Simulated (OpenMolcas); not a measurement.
**CH3NO (SMILES [H]/N=C/O): HF/cc-pV(T+d)Z (Cholesky decomposition, electric field 0.005 a.u., field axis z)**

What is the energy change on altering one bond length of CH3NO at HF/cc-pV(T+d)Z (Cholesky decomposition, electric field 0.005 a.u., field axis z)? 

Program for the calculation: OpenMolcas 26.06.

4 further runs of the same task are left out: 4 set aside as unsound or not needed.

## Step 1: The molecule

CH3NO: 6 atoms, total charge 0, spin state singlet. SMILES: `[H]/N=C/O`. The coordinates come from a GFN2-xTB relaxation. This is one conformer, not always the lowest.

Bond lengths: N1–C2 1.255 Å, C2–O3 1.326 Å, N1–H4 1.012 Å, C2–H5 1.096 Å, O3–H6 0.970 Å. Angles: N1–C2–O3 121.1°, N1–C2–H5 128.2°, O3–C2–H5 110.7°, C2–N1–H4 115.9°, C2–O3–H6 108.4°.

## Step 2: The energy at HF/cc-pV(T+d)Z (Cholesky decomposition, electric field 0.005 a.u., field axis z)

run.input

```
&GATEWAY
BasLib
$CurrDir
Coord
6
angstrom
N       -0.967950      -0.299550      -0.116980
C        0.217470       0.096440      -0.226470
O        0.997700       0.226210       0.838270
H       -1.492730      -0.370190      -0.979660
H        0.757430       0.376240      -1.138720
H        0.488080      -0.029150       1.623560
Basis
cc-pVTpdZ
Group
NoSym
&SEWARD
Medium
&FFPT
Dipole
Z -0.005
&SCF
PrOrbitals
1 2
```

The basis set cc-pV(T+d)Z is read from a file made from the Basis Set Exchange's data (not shown).

Launch:

```
$ export MOLCAS_MEM=1860
$ pymolcas run.input > run.log
```

Log:

```text
--- Start Module: gateway ---
[...]
--- Stop Module: gateway /rc=_RC_ALL_IS_WELL_ ---
[...]
      Basis functions          132
[...]
--- Start Module: ffpt ---
[...]
--- Stop Module: ffpt /rc=_RC_ALL_IS_WELL_ ---
--- Start Module: scf ---
[...]
       Convergence after  12 Iterations
[...]
::    Total SCF energy                               -168.9797917772
[...]
      Total spin, S                                     0.0000000000
[...]
      Total electronic charge=   24.000000
      Total            charge=   -0.000000
[...]
      Dipole Moment (debye):
      Origin of the operator (angstrom)=    0.1058    0.0124    0.1900
                   X=  3.2660E-01               Y=  2.1402E-01               Z= -7.5955E-01           Total=  8.5404E-01
      Quadrupole Moment (debye*angstrom):
[...]
--- Stop Module: scf /rc=_RC_ALL_IS_WELL_ ---
[...]
```

Run time: 13 s. Hardware: 1 thread of Arm Neoverse V2, shared host; peak memory 0.21 GiB.

## Step 3: The distorted shape

run.input

```
&GATEWAY
 BasLib
 $CurrDir
 Coord
 6
 angstrom
 N       -1.358087      -0.364439      -0.649380
 C       -0.172667       0.031551      -0.758870
 O        0.997700       0.226210       0.838270
 H       -1.882867      -0.435079      -1.512060
 H        0.367293       0.311351      -1.671120
 H        0.488080      -0.029150       1.623560
 Basis
 cc-pVTpdZ
 Group
 NoSym

&SEWARD
 Medium

&FFPT
 Dipole
 Z -0.005

&SCF
 PrOrbitals
 1 2
```

The basis set cc-pV(T+d)Z is read from a file made from the Basis Set Exchange's data (not shown).

Launch:

```
$ export MOLCAS_MEM=1860
$ pymolcas run.input > run.log
```

Log:

```text
--- Start Module: gateway ---
[...]
--- Stop Module: gateway /rc=_RC_ALL_IS_WELL_ ---
[...]
      Basis functions          132
[...]
--- Start Module: ffpt ---
[...]
--- Stop Module: ffpt /rc=_RC_ALL_IS_WELL_ ---
--- Start Module: scf ---
[...]
       Convergence after  13 Iterations
[...]
::    Total SCF energy                               -168.8426121846
[...]
      Total spin, S                                     0.0000000000
[...]
      Total electronic charge=   24.000000
      Total            charge=   -0.000000
[...]
      Dipole Moment (debye):
      Origin of the operator (angstrom)=   -0.1370   -0.0280   -0.1413
                   X= -1.6523E+00               Y= -2.1571E-01               Z= -2.5814E+00           Total=  3.0724E+00
      Quadrupole Moment (debye*angstrom):
[...]
--- Stop Module: scf /rc=_RC_ALL_IS_WELL_ ---
[...]
```

Run time: 13 s. Hardware: 1 thread of Arm Neoverse V2, shared host; peak memory 0.21 GiB.

## Step 4: Results

At HF/cc-pV(T+d)Z (Cholesky decomposition, electric field 0.005 a.u., field axis z):

| quantity | value |
| --- | --- |
| first shape: total energy | -168.97979 Eh |
| first shape: dipole moment | 0.85 D |
| first shape: HOMO–LUMO gap | 15.10 eV |
| distorted shape: total energy | -168.84261 Eh |
| distorted shape: dipole moment | 3.07 D |
| distorted shape: HOMO–LUMO gap | 13.87 eV |
| energy change with the C2–O3 bond stretched from 1.326 to 1.990 Å | 3.733 eV |

**Reading.** With the C2–O3 bond stretched from 1.326 to 1.990 Å the energy rises by 3.73 eV (86 kcal/mol). The first shape isn't relaxed at this level, so the change isn't measured from a minimum. Mulliken charges (first shape) run from -0.36 on N1 to +0.26 on H6; they depend strongly on the basis. Mulliken charges (distorted shape) run from -0.54 on O3 to +0.27 on H6.
